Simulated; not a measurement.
Molecule: SO$_{2}$, charge 0, multiplicity 3. This is an excited triplet: at this geometry the singlet lies 2.83 eV lower at wB97M-V/def2-TZVPD. 
Structure (B3LYP-D3(BJ)/def2-TZVP minimum search):
```xyz
3

S     -0.0004    -0.0018     0.3431
O      0.0152     1.3359    -0.3360
O     -0.0143    -1.3323    -0.3502
```
Charge 0, spin multiplicity 3.

Q: Give the harmonic wavenumbers at B3LYP-D3(BJ)/def2-TZVP (finite differences of forces, unscaled).

A: 375, 948, 952 cm⁻¹. Zero-point energy 3.3 kcal/mol.

Q: From these and the geometry, give the ideal-gas thermochemistry at 298.15 K and 1 atm (rigid rotor, harmonic oscillator).

A: Point group C2v, rotational symmetry number 2. Rotational constants 67.02, 8.872, 7.835 GHz. S(trans) 38.39, S(rot) 20.38, S(vib) 1.29, S(elec, spin only) 2.18, S 62.2 cal/(mol K). H(298) - H(0) 2.64 kcal/mol; G - E(el) -12.7 kcal/mol.
